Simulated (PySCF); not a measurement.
C3H5ClO.
Numbering: `[CH2:1]=[C:2]([Cl:3])[O:4][CH3:5]` (hydrogens: H6, H7 on C1; H8, H9, H10 on C5)

The closed-shell SCF was solved with PySCF and density fitting under several settings on one GFN2-xTB geometry (grid level 2 and gas phase unless stated).

```
                         settings  basis functions  SCF cycles     E (Eh)  HOMO (eV)  LUMO (eV)  dipole (D)
                    PBE0/pcSseg-1              117          14  -652.2929      -6.66       0.54        1.39
                   PBE0/def2-SVPD              150          14  -652.0679      -6.72       0.30        1.24
X3LYP/cc-pVTZ, IEF-PCM chloroform              224          14  -652.6871      -6.45       0.36        1.53
                    revPBE/STO-3G               34          14  -645.1069      -3.00       2.61        1.71
```

Task: Estimate the rows for these settings: (1) LDA/pcSseg-1, grid level 1, start guess vsap; (2) B97-D/pcSseg-1; (3) X3LYP/3-21G.

Result: 
```tsv
settings	basis functions	SCF cycles	E (Eh)	HOMO (eV)	LUMO (eV)	dipole (D)
LDA/pcSseg-1, grid level 1, start guess vsap	117	14	-649.5715	-5.60	-0.68	1.48
B97-D/pcSseg-1	117	14	-652.5633	-5.41	-0.36	1.45
X3LYP/3-21G	59	13	-649.3031	-6.16	0.95	1.41
```

Task: Over all rows, what range does the HOMO–LUMO gap span?

Result: From 4.92 eV (LDA/pcSseg-1, grid level 1, start guess vsap) to 7.20 eV (PBE0/pcSseg-1). The functional of the narrowest has no exact exchange, that of the widest 25 % exact exchange.

Task: Compare two rows with the functional PBE0: PBE0/pcSseg-1 and PBE0/def2-SVPD. Which energy is lower, and by how much?

Result: PBE0/pcSseg-1 (117 functions) lies 0.2250 Eh or 141 kcal/mol below PBE0/def2-SVPD (150 functions). The smaller set gives the lower energy; the two sets aren't nested, so the variational bound doesn't order them by size.

B97-D ran without the empirical dispersion term, which would shift the total energy alone. Cycle counts include a coarse-grid stage where the run had one. The species at its GFN2-xTB geometry (one conformer only).

Shape of the structure used: `[CH2:1]=[C:2]([Cl:3])[O:4][CH3:5]`: C1–C2–O4–C5 172°.

Wall times with 10 atoms in the input: revPBE/STO-3G NMR shielding, 3.5 s; X3LYP/3-21G NMR shielding, 6.6 s; LDA/pcSseg-1 NMR shielding, 9 s; PBE0/pcSseg-1 NMR shielding, 11 s; B97-D/pcSseg-1 NMR shielding, 11 s; TDDFT PBE0/def2-SVPD, 15 s; TDDFT X3LYP/cc-pVTZ, 19 s. They ran on one thread of Arm Neoverse V1. Each time covers all that its run computed. The hosts were shared, so the times are rough.
